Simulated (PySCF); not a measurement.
CHOS, charge +1, singlet, at a GFN2-xTB geometry. Base run: PySCF with MP2/STO-3G.

Here is a job for PySCF.
```python
from pyscf import gto, scf, mp

mol = gto.Mole()
mol.atom = '''
    O    -0.341805    0.101021   -1.687045
    C    -0.131217    0.040980   -0.583260
    S     0.275850   -0.094739    0.974709
    H    -0.891865    0.461767    1.400571
'''
mol.basis = 'sto-3g'
mol.charge = 1
mol.spin = 0
mol.verbose = 4
mol.build()

mf = scf.RHF(mol)
mf.kernel()

pt = mp.MP2(mf)
pt.kernel()
print('E(MP2) = %.10f' % pt.e_tot)
mf.analyze()
```

The base run was repeated with changes; each row names its change, and settings that it needs were set with it.

```tsv
change	ΔE vs base (eV)	SCF-reference <S^2>	SCF cycles
base	0.00	0.000	11
charge = 2; multiplicity = 2	17.30	1.024	18
charge = 1; multiplicity = 3	?	?	16
charge = 3; multiplicity = 1	45.06	0.000	10
charge = 2; multiplicity = 4	?	?	18
charge = 1; multiplicity = 5	14.05	6.028	17
charge = 0; multiplicity = 2	-1.87	0.762	14
reference = unrestricted	0.00	0.000	15
```

Fill in the missing entries.


- charge = 1; multiplicity = 3, ΔE vs base (eV): 6.31
- charge = 1; multiplicity = 3, SCF-reference <S^2>: 2.139
- charge = 2; multiplicity = 4, ΔE vs base (eV): 25.08
- charge = 2; multiplicity = 4, SCF-reference <S^2>: 3.801

Open shells are given as the SCF converged; they aren't shown to be the lowest states, and a large step between rows can be another state.

All states are at the same geometry, so the differences are vertical. Another spin state of an ion may lie lower. Anions depend strongly on diffuse functions, and one that lies above the neutral species isn't bound at this level. A row whose <S^2> is well above S(S+1) is a mixture of spin states.
